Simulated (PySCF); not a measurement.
**COF2 (SMILES O=C(F)F): levels of theory compared**

Wanted: a comparison of 6 runs (BLYP/aug-cc-pVDZ, M06-2X/aug-cc-pVDZ, PBE/aug-cc-pVDZ, PBE0/aug-cc-pVDZ, SVWN5/aug-cc-pVDZ, SCS-MP2/aug-cc-pVDZ) of COF2. Input form: a Python script.

The calculation is run with PySCF 2.14.0.

2 further runs of the same task are left out: 2 set aside as unsound or not needed. Runs told in other sessions of the task aren't counted.

**1. The structure to begin with**

COF2 has 4 atoms, charge 0, and is taken as a singlet. SMILES: `O=C(F)F`. Geometry: relaxed at GFN2-xTB.

Bond lengths: O1–C2 1.159 Å, C2–F3 1.317 Å, C2–F4 1.317 Å. Angles: O1–C2–F3 126.8°, O1–C2–F4 126.7°, F3–C2–F4 106.5°.

**2. The energy at BLYP/aug-cc-pVDZ (run 1)**

File input.py:

```python
from pyscf import gto, dft

mol = gto.M(
    atom='''
O     -2.350460    -0.297311     0.290848
C     -0.193716    -0.024888     0.024377
F      1.608251    -1.555925     0.798353
F      0.935925     1.878123    -1.113578
''',
    verbose=3,
    unit='bohr',
    spin=0,
    max_memory=1860,
    basis='aug-cc-pvdz',
)

mf = dft.RKS(mol)
mf.xc = 'blyp'
mf.grids.level = 5
mf.conv_tol = 1e-10
mf.kernel()
if not mf.converged:
    mf = mf.newton().run(mf.mo_coeff, mf.mo_occ)

e_final = mf.e_tot
print('E = %.10f Eh' % e_final)
```

Started as:

```console
$ OMP_NUM_THREADS=1 python input.py
```

The log of the run:

```text
converged SCF energy = -313.031570541054
E = -313.0315705411 Eh
```

It took 12 s on 1 thread of Arm Neoverse V2, shared host; peak memory 0.45 GiB.

**3. The energy at M06-2X/aug-cc-pVDZ (run 2)**

File job.py:

```python
from pyscf import gto, dft

mol = gto.Mole()
mol.atom = '''
O   -1.243810  -0.157330   0.153910
C   -0.102510  -0.013170   0.012900
F    0.851050  -0.823360   0.422470
F    0.495270   0.993860  -0.589280
'''
mol.max_memory = 1860
mol.basis = 'aug-cc-pvdz'
mol.verbose = 4
mol.build()

ks = dft.RKS(mol, xc='m06-2x')
ks.conv_tol = 1e-10
ks.grids.level = 5
ks.kernel()
if not ks.converged:
    ks = ks.newton().run(ks.mo_coeff, ks.mo_occ)

e_tot = ks.e_tot
print(f'total energy: {e_tot:.8f} hartree')
```

Started as:

```console
$ OMP_NUM_THREADS=1 python job.py
```

The log of the run:

```text
PySCF version 2.14.0

[... 75 lines left out ...]
converged SCF energy = -312.959467974541
total energy: -312.95946797 hartree
```

Wall time 25 s (1 thread of Arm Neoverse V2, shared host); peak memory 0.5 GiB.

Runs 3 to 5 aren't shown in full; the table further down has their settings and results.

**4. The energy at SCS-MP2/aug-cc-pVDZ (run 6)**

File input.xyz:

```xyz
4
CF2O
O     -1.243810    -0.157330     0.153910
C     -0.102510    -0.013170     0.012900
F      0.851050    -0.823360     0.422470
F      0.495270     0.993860    -0.589280
```

File input.py:

```python
# O=C(F)F
from pyscf import gto, mp

mol = gto.Mole()
mol.atom = 'input.xyz'
mol.max_memory = 1860
mol.spin = 0
mol.verbose = 3
mol.basis = 'aug-cc-pvdz'
mol.build()

mf = mol.RHF()
mf.conv_tol = 1e-10
mf.kernel()
if not mf.converged:
    mf = mf.newton().run(mf.mo_coeff, mf.mo_occ)

pt = mp.MP2(mf, frozen=4).run()
e_tot = mf.e_tot + 1.2 * pt.e_corr_os + pt.e_corr_ss / 3
print('Final energy', e_tot)
```

Started as:

```console
$ OMP_NUM_THREADS=1 python input.py
```

The log of the run:

```text
converged SCF energy = -311.654840701763
E(RMP2) = -312.376272700653  E_corr = -0.721431998889533
E(SCS-RMP2) = -312.346174205274  E_corr = -0.69133350351046
Final energy -312.3461742052739
```

It took 1.8 s on 1 thread of Arm Neoverse V2, shared host; peak memory 0.22 GiB.

**5. All runs side by side**

```csv
run,level,integration grid,frozen core orbitals,energy (Eh),dipole moment (D) of the reference,HOMO energy (eV),LUMO energy (eV),wall time
1,BLYP/aug-cc-pVDZ,5,–,-313.031571,0.96,-8.56,-1.67,12 s
2,M06-2X/aug-cc-pVDZ,5,–,-312.959468,0.91,-12.35,0.10,25 s
3,PBE/aug-cc-pVDZ,5,–,-312.761240,0.96,-8.63,-1.71,12 s
4,PBE0/aug-cc-pVDZ,5,–,-312.753546,0.96,-10.53,-0.49,11 s
5,SVWN5/aug-cc-pVDZ,5,–,-310.935536,0.96,-8.86,-2.04,7.8 s
6,SCS-MP2/aug-cc-pVDZ,–,4,-312.346174,1.04,-15.33,1.75,1.8 s
```

**6. What came out**

| quantity | value |
| --- | --- |
| run 6: total energy | -312.34617 Eh |
| run 6: dipole moment (Hartree–Fock density) | 1.04 D |
| run 6: HOMO energy (Hartree–Fock orbitals) | -15.33 eV |
| run 6: LUMO energy (Hartree–Fock orbitals) | 1.75 eV |
| run 6: HOMO–LUMO gap (Hartree–Fock orbitals) | 17.07 eV |
| run 6: correlation energy (4 core orbitals frozen) | -691.3 mEh |

**Reading.** Over runs 1, 2, 3, 4, 5 the dipole moment (its size) runs from 0.91 D (M06-2X/aug-cc-pVDZ) to 0.96 D (SVWN5/aug-cc-pVDZ). Over runs 1, 2, 3, 4, 5 the HOMO–LUMO gap runs from 6.82 eV (SVWN5/aug-cc-pVDZ) to 12.45 eV (M06-2X/aug-cc-pVDZ). Totals of different functionals can't be ranked against each other. All runs together took 69 s, the longest 25 s.
